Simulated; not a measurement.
The input, for the program:

```yaml
crystal:
  periodic: [false, false, false]
  atoms:
    - {symbol: Ti, position_ang: [0.037619, -0.000211, 0.571191]}
    - {symbol: N, position_ang: [-0.127255, 0.007501, -1.630159]}
    - {symbol: H, position_ang: [-0.050634, 0.804842, -2.237280]}
    - {symbol: H, position_ang: [0.032474, -0.899072, -2.235251]}
basis:
  gaussian: {orbitals: def2-mTZVP}
total_charge: 1
magnetization: {spin_polarized: true, initial_magnetization: 5}
hamiltonian: {xc: hf}
output: {orbitals: {seedname: orbitals}}
```

```sh
$ dft run in.yaml --threads 1 --pin off --events-out ev --progress --plain --max-ram 2393MiB
```

Problem. One thing in this input was set wrong on purpose, beside settings that are merely unusual. What is the gravest fault, and what does the program do?

Solution. Multiplicity of wrong parity. How the run ends: refused.
```
Error: a molecule whose nuclei and cores have a total charge of 31 cannot have a net charge of 1 together with 5 unpaired electrons
```

The run behind this (4 atoms in its input) lasted 0.03 s of wall time on one thread of Arm Neoverse V2. The host was shared, and the program was a development build.
